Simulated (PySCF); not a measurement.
Atomic charges against the basis set

C4H6Cl (charge +1).
Z-matrix (Å and degrees, PBE0-D3(BJ)/def2-SVP geometry), rows numbered from 1:
```
C 
C   1  1.3634
C   2  1.4064  1  119.35
C   3  1.4672  2  124.34  1   179.32
Cl  4  1.8027  3   89.64  2    97.37
H   1  1.0958  2  121.45  3     3.37
H   1  1.0949  2  121.32  3  -175.73
H   2  1.0946  1  120.95  3   177.25
H   3  1.0981  2  118.93  1    -1.75
H   4  1.0965  3  115.88  2  -151.12
H   4  1.0964  3  116.23  2   -14.74
```

PBE0 throughout (PySCF), one geometry, spherical d and f functions. One conformer (not necessarily the lowest) at the PBE0-D3(BJ)/def2-SVP geometry, without solvent, vibrations or thermal averaging. The first 7 of 10 kinds of atom are listed.

Mulliken charges (e):

```csv
basis,functions,C1,C2,C3,C4,Cl5,H6,H7
STO-3G,35,-0.011,-0.063,+0.079,-0.119,+0.066,+0.166,+0.181
6-31G,61,-0.230,-0.081,-0.110,-0.575,+0.258,+0.261,+0.277
pcSseg-0,61,-0.253,-0.232,-0.177,-0.628,+0.195,+0.315,+0.333
6-31G*,86,-0.266,-0.087,-0.096,-0.483,+0.183,+0.272,+0.289
def2-SVP,104,+0.087,-0.022,-0.040,+0.036,+0.041,+0.138,+0.153
cc-pVDZ,104,+0.127,-0.015,-0.007,-0.017,+0.105,+0.128,+0.144
pcSseg-1,122,+0.010,-0.108,-0.121,-0.111,+0.067,+0.199,+0.212
aug-cc-pVDZ,173,+0.428,+1.187,+0.903,+0.541,+0.135,-0.325,-0.292
"6-311+G(2d,p)",179,-0.224,+0.010,+0.340,-0.598,+0.221,+0.193,+0.212
def2-TZVP,197,-0.103,-0.105,+0.019,-0.152,+0.085,+0.205,+0.216
cc-pVTZ,238,-0.060,-0.064,-0.006,-0.072,+0.078,+0.179,+0.195
IGLO-III,244,-0.043,-0.065,+0.157,-0.282,+0.155,+0.156,+0.193
```

IAO charges (e):

| basis | functions | C1 | C2 | C3 | C4 | Cl5 | H6 | H7 |
| --- | --- | --- | --- | --- | --- | --- | --- | --- |
| STO-3G | 35 | -0.042 | -0.137 | +0.073 | -0.239 | +0.140 | +0.193 | +0.208 |
| 6-31G | 61 | -0.087 | -0.142 | +0.066 | -0.262 | +0.118 | +0.208 | +0.228 |
| pcSseg-0 | 61 | -0.070 | -0.143 | +0.065 | -0.259 | +0.124 | +0.203 | +0.222 |
| 6-31G* | 86 | -0.075 | -0.145 | +0.081 | -0.242 | +0.121 | +0.202 | +0.221 |
| def2-SVP | 104 | -0.071 | -0.144 | +0.086 | -0.230 | +0.124 | +0.198 | +0.216 |
| cc-pVDZ | 104 | -0.079 | -0.148 | +0.084 | -0.235 | +0.117 | +0.203 | +0.221 |
| pcSseg-1 | 122 | -0.074 | -0.146 | +0.083 | -0.232 | +0.116 | +0.202 | +0.220 |
| aug-cc-pVDZ | 173 | -0.086 | -0.149 | +0.087 | -0.235 | +0.110 | +0.205 | +0.223 |
| 6-311+G(2d,p) | 179 | -0.086 | -0.150 | +0.087 | -0.240 | +0.116 | +0.205 | +0.223 |
| def2-TZVP | 197 | -0.086 | -0.150 | +0.087 | -0.241 | +0.119 | +0.205 | +0.223 |
| cc-pVTZ | 238 | -0.087 | -0.151 | +0.087 | -0.240 | +0.117 | +0.205 | +0.223 |
| IGLO-III | 244 | -0.088 | -0.150 | +0.086 | -0.244 | +0.119 | +0.205 | +0.223 |

Task: Which scheme is steadiest as the basis changes?

Result: Largest range over the bases for any column: IAO 0.05 e, Mulliken 1.42 e. IAO charges move least and Mulliken charges most, counted in e. Without the minimal STO-3G basis the ranges are IAO 0.03, Mulliken 1.42 e.

Task: How much do the charges still move between the two largest bases, cc-pVTZ and IGLO-III?

Result: At most, over all atoms: Mulliken 0.210 e, IAO 0.003 e.

Task: What do the same runs give for the total energy and the frontier levels?

Result: 
```json
{"basis": "STO-3G", "energy (Eh)": "-608.7188", "HOMO (eV)": "-13.07", "LUMO (eV)": "-8.20"}
{"basis": "6-31G", "energy (Eh)": "-615.4705", "HOMO (eV)": "-13.87", "LUMO (eV)": "-9.13"}
{"basis": "pcSseg-0", "energy (Eh)": "-614.6596", "HOMO (eV)": "-14.15", "LUMO (eV)": "-9.44"}
{"basis": "6-31G*", "energy (Eh)": "-615.5259", "HOMO (eV)": "-13.80", "LUMO (eV)": "-9.01"}
{"basis": "def2-SVP", "energy (Eh)": "-615.2879", "HOMO (eV)": "-13.87", "LUMO (eV)": "-9.12"}
{"basis": "cc-pVDZ", "energy (Eh)": "-615.5617", "HOMO (eV)": "-13.84", "LUMO (eV)": "-9.05"}
{"basis": "pcSseg-1", "energy (Eh)": "-615.5024", "HOMO (eV)": "-13.93", "LUMO (eV)": "-9.17"}
{"basis": "aug-cc-pVDZ", "energy (Eh)": "-615.5720", "HOMO (eV)": "-13.84", "LUMO (eV)": "-9.04"}
{"basis": "6-311+G(2d,p)", "energy (Eh)": "-615.6026", "HOMO (eV)": "-13.84", "LUMO (eV)": "-9.05"}
{"basis": "def2-TZVP", "energy (Eh)": "-615.6167", "HOMO (eV)": "-13.84", "LUMO (eV)": "-9.03"}
{"basis": "cc-pVTZ", "energy (Eh)": "-615.6212", "HOMO (eV)": "-13.84", "LUMO (eV)": "-9.03"}
{"basis": "IGLO-III", "energy (Eh)": "-615.6173", "HOMO (eV)": "-13.82", "LUMO (eV)": "-9.03"}
```

Cost: 12 timed runs behind this (inputs of 11 atoms) needed 3.7 to 29 s of wall time each (median 9.6 s), on one thread (processor not recorded). Of these: PBE0/pcSseg-0 NMR shielding, 3.7 s; PBE0/6-31G NMR shielding, 6.9 s; PBE0/pcSseg-1 NMR shielding, 7.3 s; PBE0/aug-cc-pVDZ NMR shielding, 14 s; PBE0/cc-pVTZ NMR shielding, 23 s; PBE0/def2-TZVP NMR shielding, 29 s. This isn't a like-for-like benchmark.
